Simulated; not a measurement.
This geometry of C₂H₂ClFS (7 atoms, charge 0, multiplicity 1) is a first-order saddle point.

The calculation used RKS r2SCAN/STO-3G.

```xyz
7
Properties=species:S:1:pos:R:3
F -0.035 -1.896 0.127
C -0.085 -0.524 0.206
S 0.248 0.199 1.820
C -0.438 0.157 -0.917
Cl -0.542 1.946 -0.964
H 1.575 0.380 1.558
H -0.662 -0.330 -1.875
```

Q: Which two structures does it join? (They come from a converged band through this point; their orientation in space is the band's.)

A: No bond is made or broken. The dihedral F1–C2–S3–H6 goes from 0 to 180°.

Image 0:

```xyz
7
Properties=species:S:1:pos:R:3
F 0.290 -1.681 0.203
C 0.100 -0.327 0.106
S 0.700 0.656 1.475
C -0.518 0.188 -0.992
Cl -0.779 1.957 -1.141
H 1.154 -0.449 2.133
H -0.886 -0.411 -1.830
```

Image 6:

```xyz
7
Properties=species:S:1:pos:R:3
F 0.180 -2.044 -0.085
C 0.153 -0.692 0.136
S 0.891 -0.180 1.677
C -0.418 0.103 -0.814
Cl -0.508 1.891 -0.627
H 0.618 1.129 1.410
H -0.855 -0.277 -1.742
```

Q: How far does it lie above each of them?

A: 18.8 kJ/mol above the first and 20.9 kJ/mol above the second. This is the barrier of this one path; another mechanism may lie lower. Limits of this set-up: minimal basis.

Time of the run: 97 s on 1 thread of Intel(R) Xeon(R) Processor, on a shared host, peak memory 0.12 GiB.
